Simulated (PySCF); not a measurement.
An unknown is described by computed data only.

Formula: C4H8O2.

* Rotational structure: rotational constants A, B, C: 9.117, 1.851, 1.584 GHz [GFN2-xTB]
* Triplet: lowest triplet excitation (Tamm–Dancoff): 5.45 eV [TDA CAM-B3LYP/def2-SVPD]
* UV, strongest line: among the 8 lowest singlet transitions: S5 at 8.84 eV (140 nm, f = 0.103) [TDDFT CAM-B3LYP/def2-SVPD]
* UV, first state: lowest singlet excitation: 5.96 eV (208 nm, f = 0.000) [TDDFT CAM-B3LYP/def2-SVPD]
* Polarisability: 56.6 au [CAM-B3LYP/def2-SVPD]
* XPS: C1s 290.7, C1s 290.7, C1s 291.2, C1s 294.9, O1s 537.9, O1s 540.0 eV [ΔSCF SCAN, pcX-2 on the ionised atom, pcseg-1 elsewhere, spin-free X2C]
* Dipole: 1.65 D [CAM-B3LYP/def2-SVPD]

The electronic properties come from PySCF, for the isolated species, density fitting. Levels stand in brackets. Geometry: GFN2-xTB, one conformer, isolated molecule.

Q: Give a SMILES that accounts for the data.

A: Numbering: `[CH3:1][CH2:2][CH2:3][C:4](=[O:5])[OH:6]`. Its formula, C4H8O2, gives 1 degree of unsaturation: 0 rings and 1 π bond in the structure found. The core levels belong to: C1s 290.7 eV, methyl carbon [C1]; C1s 290.7 eV, chain CH2 carbon [C2]; C1s 291.2 eV, sp3 carbon next to a carbonyl [C3]; C1s 294.9 eV, carboxylic acid carbon [C4]; O1s 537.9 eV, acid carbonyl oxygen [O5]; O1s 540.0 eV, acid hydroxyl oxygen [O6]. The optimised geometry has point group Cs and is an asymmetric top. Structure: `CCCC(=O)O`. Computed isomers that give other values at the same levels: `CC(C)C(=O)O` (rotational constant A: 5.038 GHz; this holds for the one conformer computed); `CCC(=O)OC` (rotational constant A: 9.591 GHz; this holds for the one conformer computed); `C1COCCO1` (core binding energies: C1s 292.1 (×4), O1s 538.4 (×2) eV). The assignments are read from this structure; whether some other isomer fits the data as well wasn't checked.

Conformer computed: `[CH3:1][CH2:2][CH2:3][C:4](=[O:5])[OH:6]`: C1–C2–C3–C4 180°, C2–C3–C4–O5 0°, H–O6–C4–C3 180°.

Cost: 5 timed runs behind this (inputs of 14 atoms) needed 13 to 49 s of wall time each (median 25 s), on one thread (processor not recorded). For example: TDDFT CAM-B3LYP/def2-SVPD, 29 s.
